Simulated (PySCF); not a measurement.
Work out the structure from these simulated measurements.

Formula: C8H6N2.

| Property | Result |
| --- | --- |
| Dipole | 4.35 D [CAM-B3LYP/def2-SVPD] |
| 13C NMR | chemical shifts (computed TMS as zero) by class: 146.8 (1 C), 144.6 (2 C), 129.4 (2 C), 115.4 (2 C), 115.2 (1 C) ppm [GIAO KT3/pcSseg-1] |
| Rotational structure | rotational constants A, B, C: 3.199, 1.312, 0.931 GHz [PBE0-D3(BJ)/def2-SVP] |
| 1H NMR | chemical shifts (computed TMS as zero) by class: 9.07 (2 H), 7.81 (2 H), 7.09 (2 H) ppm [GIAO KT3/pcSseg-1] |
| Polarisability | 105.2 au [CAM-B3LYP/def2-SVPD] |
| Couplings | largest of the computed one-bond spin–spin couplings (means over like bonds): 13C–1H +187.7 (×2), 13C–1H +171.5 (×2), 13C–1H +168.2 (×2) Hz [B3LYP/pcJ-1, spin–dipole term left out] |
| UV, strongest line | among the 10 lowest singlet transitions: S8 at 6.45 eV (192 nm, f = 1.122) [TDDFT CAM-B3LYP/def2-SVPD] |
| Triplet | lowest triplet excitation (Tamm–Dancoff): 3.40 eV [TDA CAM-B3LYP/def2-SVPD] |
| UV, first state | lowest singlet excitation: 4.11 eV (302 nm, f = 0.000) [TDDFT CAM-B3LYP/def2-SVPD] |

Electronic properties: PySCF, gas phase, density fitting. Levels stand in brackets. Isolated species at its PBE0-D3(BJ)/def2-SVP geometry, gas phase. Each NMR value is the plain mean over a class of atoms that symmetry, rotation or inversion makes alike.

Question: Propose a structure and show how it fits.

Answer: Numbering: `[cH:1]1[cH:2][n:3][c:4]2[n:5][cH:6][cH:7][cH:8][c:9]2[cH:10]1`. Its formula, C8H6N2, gives 7 degrees of unsaturation: 2 rings and 5 π bonds in the structure found (Kekulé form). 8 carbons fall into 5 classes; from least to most shielded: ring-fusion aromatic carbon [C4] (146.8 ppm), aromatic CH next to a ring nitrogen [C2/C6] (144.6 ppm, 2 C), aromatic CH carbon [C8/C10] (129.4 ppm, 2 C), aromatic CH carbon [C1/C7] (115.4 ppm, 2 C), ring-fusion aromatic carbon [C9] (115.2 ppm). Hydrogen classes from least to most shielded: 2 H on 2 like atoms (aromatic CH next to a ring nitrogen), C2/C6 (9.07 ppm), 2 H on 2 aromatic CH carbons, C8/C10 (7.81 ppm), 2 H on 2 aromatic CH carbons, C1/C7 (7.09 ppm). The couplings run between: +187.7 Hz, aromatic CH next to a ring nitrogen [C2] and its hydrogen (with 1 like pair); +171.5 Hz, aromatic CH carbon [C1] and its hydrogen (with 1 like pair); +168.2 Hz, aromatic CH carbon [C8] and its hydrogen (with 1 like pair). The optimised geometry has point group C2v and is an asymmetric top. Structure: 1,8-naphthyridine (`c1cnc2ncccc2c1`). Computed isomers that give other values at the same levels: `c1ccc2cnncc2c1` (13C chemical shifts (computed TMS as zero) by class: 140.8 (2 C), 124.9 (2 C), 120.2 (2 C), 116.0 (2 C) ppm); `N#C[C@@]12CC=C[C@]1(C#N)C2` (lowest singlet excitation: 6.38 eV (194 nm, f = 0.087)). The assignments are read from this structure; whether some other isomer fits the data as well wasn't checked.

Wall times with 16 atoms in the input: KT3/pcSseg-1 NMR shielding (2 runs), 40 to 41 s each; PBE0-D3(BJ)/def2-SVP geometry optimisation, 68 s; B3LYP/pcJ-1 indirect spin-spin coupling, 74 s; TDDFT CAM-B3LYP/def2-SVPD (2 runs), 2.6 to 6.3 min each. They ran on one thread (processor not recorded). Each time covers all that its run computed.
